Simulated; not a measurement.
We consider 1T (CdI2-type) ZrTe2, described by LDA (plane waves, PAW).

Run with plane-wave cutoff 520 eV, 18×18×8 k mesh (along the axes of the cell as run), Fermi–Dirac smearing 0.05 eV, scalar-relativistic PAW data made under PBE.

Properties against volume:

Shape and atoms are relaxed at each volume.

| V (Å³/atom) | P (GPa) | c (Å) | a (Å) |
|---|---|---|---|
| 26.543 | 1.74 | 6.400 | 3.790 |
| 27.096 | 0.79 | 6.443 | 3.817 |
| 27.649 | 0.00 | 6.494 | 3.841 |
| 28.202 | -0.67 | 6.546 | 3.863 |
| 28.755 | -1.20 | 6.609 | 3.882 |

Note: the relaxation could not lower the start's symmetry, so the cell can be a saddle point above a distorted one.

The program is a quantum-chemistry and plane-wave code.
